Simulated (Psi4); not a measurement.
# HF/STO-3G run of C2H6Si (SMILES CC[SiH]), part 2 of 2

Psi4 1.11. The steps go on from the part before.

### Step 3. The distorted shape

The input, calc.py:

```python
import psi4

psi4.set_memory(2200000000)
psi4.set_num_threads(1)
psi4.core.set_output_file('output.dat', False)

geom = psi4.geometry("""
0 1
C     -0.909087     0.434075    -1.029946
C      0.107913    -0.625325    -0.626146
Si     1.475100    -0.358700     1.398700
H     -1.524387     0.111575    -1.874946
H     -0.413487     1.361475    -1.327746
H     -1.573887     0.674775    -0.197746
H      0.735513    -0.926325    -1.471546
H     -0.418487    -1.559225    -0.333846
H      0.401100     0.410600     2.175300
units angstrom
symmetry c1
no_reorient
no_com
""")

psi4.set_options({
    'basis': 'STO-3G',
    'reference': 'rhf',
    'puream': True,
    'e_convergence': 1e-09,
    'd_convergence': 1e-08,
    'scf_type': 'pk',
})

e, wfn = psi4.energy('scf', return_wfn=True)
psi4.oeprop(wfn, 'DIPOLE', 'MULLIKEN_CHARGES', 'MAYER_INDICES', title='SCF')
print(f'total energy {e:.8f} hartree = {e * 27.211386:.5f} eV')
for k, v in sorted(psi4.core.scalar_variables().items()):
    print(f'{k:45s} {v:18.10f}')
```

Command:

```sh
$ python calc.py
```

output.dat:

```text
=> Loading Basis Set <=

    Name: STO-3G
    Role: ORBITAL
    Keyword: BASIS

         ---------------------------------------------------------
                                   SCF
                              RHF Reference
                        1 Threads,   2098 MiB Core
         ---------------------------------------------------------

  ==> Geometry <==

    Molecular point group: c1
    Full point group: C1

    Geometry (in Angstrom), charge = 0, multiplicity = 1:

       Center              X                  Y                   Z               Mass
    ------------   -----------------  -----------------  -----------------  -----------------
         C           -0.909087000000     0.434075000000    -1.029946000000    12.000000000000
         C            0.107913000000    -0.625325000000    -0.626146000000    12.000000000000
         SI           1.475100000000    -0.358700000000     1.398700000000    27.976926534650
         H           -1.524387000000     0.111575000000    -1.874946000000     1.007825032230
         H           -0.413487000000     1.361475000000    -1.327746000000     1.007825032230
         H           -1.573887000000     0.674775000000    -0.197746000000     1.007825032230
         H            0.735513000000    -0.926325000000    -1.471546000000     1.007825032230
         H           -0.418487000000    -1.559225000000    -0.333846000000     1.007825032230
         H            0.401100000000     0.410600000000     2.175300000000     1.007825032230

  Running in c1 symmetry.

  Rotational constants: A =      0.81905  B =      0.10463  C =      0.09694 [cm^-1]
  Rotational constants: A =  24554.61610  B =   3136.80302  C =   2906.23708 [MHz]
  Nuclear repulsion =   85.783083978125489

  Charge       = 0
  Multiplicity = 1
  Electrons    = 32
  Nalpha       = 16
  Nbeta        = 16

  ==> Algorithm <==

  SCF Algorithm Type is PK.
  DIIS enabled.
  MOM disabled.
  Fractional occupation disabled.
  Guess Type is SAD.
  Energy threshold   = 1.00e-09
  Density threshold  = 1.00e-08
  Integral threshold = 1.00e-12

  ==> Primary Basis <==

  Basis Set: STO-3G
    Blend: STO-3G
    Number of shells: 17
    Number of basis functions: 25
    Number of Cartesian functions: 25
    Spherical Harmonics?: true
    Max angular momentum: 1

  ==> Integral Setup <==

  Using in-core PK algorithm.
   Calculation information:
      Number of atoms:                   9
      Number of AO shells:              17
      Number of primitives:             51
      Number of atomic orbitals:        25
      Number of basis functions:        25

      Integral cutoff                 1.00e-12
      Number of threads:                 1

  Performing in-core PK
  Using 105950 doubles for integral storage.
  We computed 10907 shell quartets total.
  Whereas there are 11781 unique shell quartets.

  ==> DiskJK: Disk-Based J/K Matrices <==

    J tasked:                  Yes
    K tasked:                  Yes
    wK tasked:                  No
    Memory [MiB]:             1573
    Schwarz Cutoff:          1E-12

  Minimum eigenvalue in the overlap matrix is 2.1606380496E-01.
  Reciprocal condition number of the overlap matrix is 9.0580156708E-02.
    Using symmetric orthogonalization.

  ==> Pre-Iterations <==

  SCF Guess: Superposition of Atomic Densities via on-the-fly atomic UHF (no occupation information).

   -------------------------
    Irrep   Nso     Nmo
   -------------------------
     A         25      25
   -------------------------
    Total      25      25
   -------------------------

  ==> Iterations <==

                        Total Energy        Delta E     RMS |[F,P]|

   @RHF iter SAD:  -360.70090739671730   -3.60701e+02   0.00000e+00
   @RHF iter   1:  -363.74562472109756   -3.04472e+00   4.45012e-03 ADIIS/DIIS
   @RHF iter   2:  -363.75571789705526   -1.00932e-02   2.01638e-03 ADIIS/DIIS
   @RHF iter   3:  -363.75735603387739   -1.63814e-03   3.18523e-04 ADIIS/DIIS
   @RHF iter   4:  -363.75744444328438   -8.84094e-05   5.17211e-05 DIIS
   @RHF iter   5:  -363.75744709917171   -2.65589e-06   1.40231e-05 DIIS
   @RHF iter   6:  -363.75744737516254   -2.75991e-07   3.62673e-06 DIIS
   @RHF iter   7:  -363.75744739560582   -2.04433e-08   9.31891e-07 DIIS
   @RHF iter   8:  -363.75744739796130   -2.35548e-09   4.03075e-07 DIIS
   @RHF iter   9:  -363.75744739860323   -6.41933e-10   1.04379e-07 DIIS
   @RHF iter  10:  -363.75744739864280   -3.95630e-11   9.94772e-09 DIIS
  Energy and wave function converged.

  ==> Post-Iterations <==

    Orbital Energies [Eh]
    ---------------------

    Doubly Occupied:

       1A    -67.930275     2A    -11.007119     3A    -10.937319
       4A     -5.929927     5A     -3.947161     6A     -3.945666
       7A     -3.944946     8A     -0.931659     9A     -0.747704
      10A     -0.579679    11A     -0.530016    12A     -0.504059
      13A     -0.432197    14A     -0.411479    15A     -0.305666
      16A     -0.202673

    Virtual:

      17A      0.200265    18A      0.304425    19A      0.520868
      20A      0.673787    21A      0.715747    22A      0.753938
      23A      0.778786    24A      0.810719    25A      0.827869

    Final Occupation by Irrep:
              A
    DOCC [    16 ]
    NA   [    16 ]
    NB   [    16 ]

  @RHF Final Energy:  -363.75744739864280

   => Energetics <=

    Nuclear Repulsion Energy =             85.7830839781254895
    One-Electron Energy =                -674.5059732238680681
    Two-Electron Energy =                 224.9654418470998678
    Total Energy =                       -363.7574473986427392

Computation Completed

Properties will be evaluated at   0.000000,   0.000000,   0.000000 [a0]

Properties computed using the SCF density matrix

 Multipole Moments:

 ------------------------------------------------------------------------------------
     Multipole            Electronic (a.u.)      Nuclear  (a.u.)        Total (a.u.)
 ------------------------------------------------------------------------------------

 L = 1.  Multiply by 2.5417464519 to convert [e a0] to [Debye]
 Dipole X            :        -24.2399881           24.6622884            0.4223003
 Dipole Y            :         11.5560002          -11.5205736            0.0354266
 Dipole Z            :        -11.9000041           12.5000054            0.6000013
 Magnitude           :                                                    0.7345707

 ------------------------------------------------------------------------------------

	total time  =          0 seconds =       0.00 minutes

Properties will be evaluated at   0.000000,   0.000000,   0.000000 [a0]

Properties computed using the SCF density matrix

 Multipole Moments:

 ------------------------------------------------------------------------------------
     Multipole            Electronic (a.u.)      Nuclear  (a.u.)        Total (a.u.)
 ------------------------------------------------------------------------------------

 L = 1.  Multiply by 2.5417464519 to convert [e a0] to [Debye]
 Dipole X            :        -24.2399881           24.6622884            0.4223003
 Dipole Y            :         11.5560002          -11.5205736            0.0354266
 Dipole Z            :        -11.9000041           12.5000054            0.6000013
 Magnitude           :                                                    0.7345707

 ------------------------------------------------------------------------------------
  Mulliken Charges: (a.u.)
   Center  Symbol    Alpha    Beta     Spin     Total
       1     C     3.09134  3.09134  0.00000 -0.18267
       2     C     3.12163  3.12163  0.00000 -0.24325
       3    SI     6.74821  6.74821  0.00000  0.50358
       4     H     0.47698  0.47698  0.00000  0.04605
       5     H     0.48005  0.48005  0.00000  0.03990
       6     H     0.47811  0.47811  0.00000  0.04379
       7     H     0.49488  0.49488  0.00000  0.01024
       8     H     0.50205  0.50205  0.00000 -0.00409
       9     H     0.60677  0.60677  0.00000 -0.21353

   Total alpha = 16.00000, Total beta = 16.00000, Total charge = -0.00000

  Mayer Bond Indices:

  Irrep: 1 Size: 9 x 9

                 1                   2                   3                   4                   5

    1     0.00000000000000     1.00743252024346     0.01162420264913     0.97511186262549     0.98349444355043
    2     1.00743252024346     0.00000000000000     0.87560414557173     0.00218149778447     0.00201754355994
    3     0.01162420264913     0.87560414557173     0.00000000000000     0.01539347569343     0.00168177753753
    4     0.97511186262549     0.00218149778447     0.01539347569343     0.00000000000000     0.00187223777374
    5     0.98349444355043     0.00201754355994     0.00168177753753     0.00187223777374     0.00000000000000
    6     0.98358772814215     0.00194773970851     0.00143963300967     0.00190295280815     0.00164528825943
    7     0.00416561564921     0.97890156538842     0.00598109351656     0.00061163578703     0.00078254601649
    8     0.00332862006574     0.97929986597977     0.00646592366305     0.00079407016690     0.00690369580894
    9     0.00013397171680     0.00639801997072     0.94688737921558     0.00001201923441     0.00001023881188

                 6                   7                   8                   9

    1     0.98358772814215     0.00416561564921     0.00332862006574     0.00013397171680
    2     0.00194773970851     0.97890156538842     0.97929986597977     0.00639801997072
    3     0.00143963300967     0.00598109351656     0.00646592366305     0.94688737921558
    4     0.00190295280815     0.00061163578703     0.00079407016690     0.00001201923441
    5     0.00164528825943     0.00078254601649     0.00690369580894     0.00001023881188
    6     0.00000000000000     0.00643099562587     0.00093348328273     0.00019474887315
    7     0.00643099562587     0.00000000000000     0.00225640397772     0.00076534452478
    8     0.00093348328273     0.00225640397772     0.00000000000000     0.00000120581055
    9     0.00019474887315     0.00076534452478     0.00000120581055     0.00000000000000

  Atomic Valences:

 #  #
 Irrep: 1
      1:    3.968878964642408
      2:    3.853782898207021
      3:    1.865077630856678
      4:    0.997879751873622
      5:    0.998407771318381
      6:    0.998082569709666
      7:    0.999895200486076
      8:    0.999983268755413
      9:    0.954402928157864
```

The script printed:

```text
total energy -363.75744740 hartree = -9898.34431 eV
CURRENT ENERGY                                   -363.7574473986
CURRENT REFERENCE ENERGY                         -363.7574473986
DD SOLVATION ENERGY                                 0.0000000000
HF KINETIC ENERGY                                 359.5397241532
HF POTENTIAL ENERGY                              -723.2971715519
HF TOTAL ENERGY                                  -363.7574473986
HF VIRIAL RATIO                                     2.0117308964
NUCLEAR REPULSION ENERGY                           85.7830839781
ONE-ELECTRON ENERGY                              -674.5059732239
PCM POLARIZATION ENERGY                             0.0000000000
PE ENERGY                                           0.0000000000
SCF ITERATION ENERGY                             -363.7574473986
SCF ITERATIONS                                     10.0000000000
SCF TOTAL ENERGY                                 -363.7574473986
TWO-ELECTRON ENERGY                               224.9654418471
```

Wall time 1.2 s (1 thread of Intel Xeon 6975P-C (Granite Rapids), shared host); peak memory 0.18 GiB.

### Step 4. Outcome

This closing draws on all 2 parts.

At HF/STO-3G:

```
                                                          quantity          value
                                         first shape: total energy  -363.83770 Eh
                                        first shape: dipole moment         0.30 D
                                          first shape: HOMO energy       -6.04 eV
                                          first shape: LUMO energy        6.22 eV
                                        first shape: HOMO–LUMO gap       12.26 eV
                                     distorted shape: total energy  -363.75745 Eh
                                    distorted shape: dipole moment         1.87 D
                                      distorted shape: HOMO energy       -5.52 eV
                                      distorted shape: LUMO energy        5.45 eV
                                    distorted shape: HOMO–LUMO gap       10.96 eV
energy change with the C2–Si3 bond stretched from 1.891 to 2.458 Å       2.184 eV
```

What this shows: With the C2–Si3 bond stretched from 1.891 to 2.458 Å the energy rises by 2.18 eV (211 kJ/mol). The first shape isn't relaxed at this level, so the change isn't measured from a minimum. The minimal basis adds a large error of its own.
